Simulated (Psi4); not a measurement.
# C2H2O2 (glyoxal): B3LYP/aug-cc-pVDZ

Aim: the vertical electron affinity of C2H2O2 (glyoxal) at B3LYP/aug-cc-pVDZ, from 2 runs. 

The results are computed with Psi4 1.11.

2 further runs of the same task are left out: 2 set aside as unsound or not needed. Runs told in other sessions of the task aren't counted.

### 1 Starting point

C2H2O2 has 6 atoms, charge 0, and is taken as a singlet. As SMILES, `O=CC=O`. The shape is that of a PBE0-D4/def2-TZVP optimisation. This is one conformer, not always the lowest.

Bond lengths: O1–C2 1.197 Å, C2–C3 1.519 Å, C3–O4 1.197 Å, C2–H5 1.108 Å, C3–H6 1.108 Å. Angles: O1–C2–C3 121.5°, C2–C3–O4 121.5°, O1–C2–H5 123.7°, C3–C2–H5 114.8°, C2–C3–H6 114.8°, O4–C3–H6 123.7°.

### 2 The energy at B3LYP/aug-cc-pVDZ

The input, c2h2o2.dat:

```
memory 2.2 GB

molecule {
  0 1
  O      2.15234136    -0.55654324    -2.37292909
  C      0.98870471     0.62391198    -0.83259443
  C     -0.98908265    -0.62381749     0.83221649
  O     -2.14856191     0.55546610     2.37657627
  H      1.25045067     2.67458608    -0.49947351
  H     -1.25383328    -2.67362232     0.49618539
  units bohr
  symmetry c1
  no_reorient
  no_com
}

set {
  basis aug-cc-pVDZ
  puream true
  e_convergence 1e-09
  d_convergence 1e-08
  scf_type pk
  dft_radial_points 99
  dft_spherical_points 590
}

e_tot, wfn = energy('b3lyp', return_wfn=True)
oeprop(wfn, 'MAYER_INDICES', 'MULLIKEN_CHARGES', 'WIBERG_LOWDIN_INDICES', title='B3LYP')
print_variables()
```

Started as:

```
psi4 -n 1 c2h2o2.dat c2h2o2.out
```

c2h2o2.out (excerpt; [...] marks lines left out):

```text
[...]
  Running in c1 symmetry.
[...]
  Nuclear repulsion =  102.357929830748134
[...]
  Multiplicity = 1
[...]
  Nalpha       = 15
  Nbeta        = 15
[...]
    Number of basis functions: 110
[...]
   @RKS iter   1:  -227.67474830485961   -4.48727e-01   5.86265e-03 DIIS/ADIIS
[...]
   @RKS iter  11:  -227.85614906343648   -1.13687e-12   1.33171e-09 DIIS
[...]
    Orbital Energies [Eh]
    ---------------------
    Doubly Occupied:
       1A    -19.199454     2A    -19.199448     3A    -10.312124
       4A    -10.311929     5A     -1.112688     6A     -1.099488
       7A     -0.722658     8A     -0.613107     9A     -0.515941
      10A     -0.507691    11A     -0.474073    12A     -0.466463
      13A     -0.414619    14A     -0.343641    15A     -0.281638
[...]
  @RKS Final Energy:  -227.85614906343648
   => Energetics <=
    Nuclear Repulsion Energy =            102.3579298307481338
    One-Electron Energy =                -512.6002715047278571
    Two-Electron Energy =                 205.5935695507258174
    DFT Exchange-Correlation Energy =     -23.2073769401825878
    Empirical Dispersion Energy =           0.0000000000000000
    VV10 Nonlocal Energy =                  0.0000000000000000
    Total Energy =                       -227.8561490634364759
[...]
 Multipole Moments:
 ------------------------------------------------------------------------------------
     Multipole            Electronic (a.u.)      Nuclear  (a.u.)        Total (a.u.)
 ------------------------------------------------------------------------------------
 L = 1.  Multiply by 2.5417464519 to convert [e a0] to [Debye]
 Dipole X            :         -0.0262048            0.0245853           -0.0016194
 Dipole Y            :          0.0075399           -0.0070864            0.0004535
 Dipole Z            :         -0.0251857            0.0236217           -0.0015640
 Magnitude           :                                                    0.0022966
[...]
  Mulliken Charges: (a.u.)
   Center  Symbol    Alpha    Beta     Spin     Total
       1     O     4.19950  4.19950  0.00000 -0.39899
       2     C     2.66301  2.66301  0.00000  0.67399
       3     C     2.66300  2.66300  0.00000  0.67400
       4     O     4.19949  4.19949  0.00000 -0.39899
       5     H     0.63750  0.63750  0.00000 -0.27500
       6     H     0.63750  0.63750  0.00000 -0.27501
   Total alpha = 15.00000, Total beta = 15.00000, Total charge =  0.00000
  Mayer Bond Indices:
[...]
```

Run time: 23 s. Hardware: 1 thread of Intel Xeon Platinum 8488C (Sapphire Rapids), shared host; peak memory 0.86 GiB.

### 3 The doublet anion, same level

The input, input.json:

```json
{
 "schema_name": "qcschema_input",
 "schema_version": 1,
 "molecule": {
  "schema_name": "qcschema_molecule",
  "schema_version": 2,
  "symbols": ["O", "C", "C", "O", "H", "H"],
  "geometry": [2.15234136, -0.55654324, -2.37292909, 0.98870471, 0.62391198, -0.83259443, -0.98908265, -0.62381749, 0.83221649, -2.14856191, 0.5554661, 2.37657627, 1.25045067, 2.67458608, -0.49947351, -1.25383328, -2.67362232, 0.49618539],
  "molecular_charge": -1,
  "molecular_multiplicity": 2,
  "fix_symmetry": "c1"
 },
 "driver": "energy",
 "model": {
  "method": "b3lyp",
  "basis": "aug-cc-pVDZ"
 },
 "keywords": {
  "reference": "uks",
  "puream": true,
  "e_convergence": 1e-09,
  "d_convergence": 1e-08,
  "scf_type": "pk",
  "dft_radial_points": 99,
  "dft_spherical_points": 590,
  "maxiter": 100
 }
}
```

Started as:

```
psi4 --qcschema input.json -n 1 --memory 2200MB
```

stdout (excerpt; [...] marks lines left out):

```text
[...]
  Running in c1 symmetry.
[...]
  Nuclear repulsion =  102.357929830748134
[...]
  Multiplicity = 2
[...]
  Nalpha       = 16
  Nbeta        = 15
[...]
    Number of basis functions: 110
[...]
   @UKS iter   1:  -227.50921656011070   -2.83196e-01   7.97904e-03 ADIIS/DIIS
[...]
   @UKS iter  14:  -227.88955157234153   -1.19371e-12   6.20740e-09 DIIS
[...]
   @S^2 Observed:                7.549973034E-01
[...]
    Orbital Energies [Eh]
    ---------------------
    Alpha Occupied:
       1A    -18.918604     2A    -18.918598     3A    -10.033233
       4A    -10.033017     5A     -0.848851     6A     -0.836302
       7A     -0.459151     8A     -0.361872     9A     -0.257527
      10A     -0.252765    11A     -0.221180    12A     -0.220363
      13A     -0.174236    14A     -0.087835    15A     -0.028220
      16A      0.056454
    Alpha Virtual:
      17A      0.126705    18A      0.127008    19A      0.171056
      20A      0.193850    21A      0.194278    22A      0.199786
      23A      0.213175    24A      0.231546    25A      0.246019
[...]
  @UKS Final Energy:  -227.88955157234153
   => Energetics <=
    Nuclear Repulsion Energy =            102.3579298307481338
    One-Electron Energy =                -520.5758220652622867
    Two-Electron Energy =                 213.7921924618835305
    DFT Exchange-Correlation Energy =     -23.4638517997109375
    Empirical Dispersion Energy =           0.0000000000000000
    VV10 Nonlocal Energy =                  0.0000000000000000
    Total Energy =                       -227.8895515723415315
  UHF NO Occupations:
  HONO-2 :   14  A 1.9996508
  HONO-1 :   15  A 1.9983010
[...]
 Multipole Moments:
 ------------------------------------------------------------------------------------
     Multipole            Electronic (a.u.)      Nuclear  (a.u.)        Total (a.u.)
 ------------------------------------------------------------------------------------
 L = 1.  Multiply by 2.5417464519 to convert [e a0] to [Debye]
 Dipole X            :          0.0020817           -0.0025712           -0.0004895
 Dipole Y            :         -0.0006033            0.0007354            0.0001320
 Dipole Z            :          0.0020198           -0.0024899           -0.0004701
 Magnitude           :                                                    0.0006914
[...]
```

The result, in JSON:

```text
{
 "driver": "energy",
 "model": {
  "method": "b3lyp",
  "basis": "aug-cc-pVDZ"
 },
 "success": true,
 "return_result": -227.88955157234153,
 "properties": {
  "calcinfo_nbasis": 110,
  "calcinfo_nmo": 110,
  "calcinfo_nalpha": 16,
  "calcinfo_nbeta": 15,
  "calcinfo_natom": 6,
  "nuclear_repulsion_energy": 102.35792983074813,
  "return_energy": -227.88955157234153,
  "scf_one_electron_energy": -520.5758220652623,
  "scf_two_electron_energy": 213.79219246188353,
  "scf_xc_energy": -23.463851799710937,
  "scf_dipole_moment": [-0.0004895150792449954, 0.00013203802896344374, -0.00047008099906659107],
  "scf_total_energy": -227.88955157234153,
  "scf_iterations": 14
 }
}
```

Wall time 36 s (1 thread of Intel Xeon Platinum 8488C (Sapphire Rapids), shared host); peak memory 0.86 GiB.

### 4 Results

Level: B3LYP/aug-cc-pVDZ.

| quantity | value |
| --- | --- |
| singlet C2H2O2: total energy | -227.85615 Eh |
| singlet C2H2O2: dipole moment | 0.01 D |
| singlet C2H2O2: HOMO energy | -7.66 eV |
| singlet C2H2O2: LUMO energy | -3.45 eV |
| singlet C2H2O2: HOMO–LUMO gap | 4.21 eV |
| doublet anion: total energy | -227.88955 Eh |
| doublet anion: HOMO energy (highest over α and β) | 1.54 eV |
| doublet anion: LUMO energy (lowest over α and β) | 3.43 eV |
| doublet anion: ⟨S²⟩ | 0.755 |
| vertical electron affinity (to the doublet anion) | 0.909 eV |

**Reading.** At fixed nuclei the extra electron is bound by 0.91 eV (21.0 kcal/mol). Mulliken charges (singlet C2H2O2) run from -0.40 on O1 to +0.67 on C3; in a basis this large or diffuse they mean little. The HOMO (doublet anion) lies at positive energy, 1.54 eV, from the functional's self-interaction, a short basis or an electron that isn't bound; only total energies against the neutral tell.
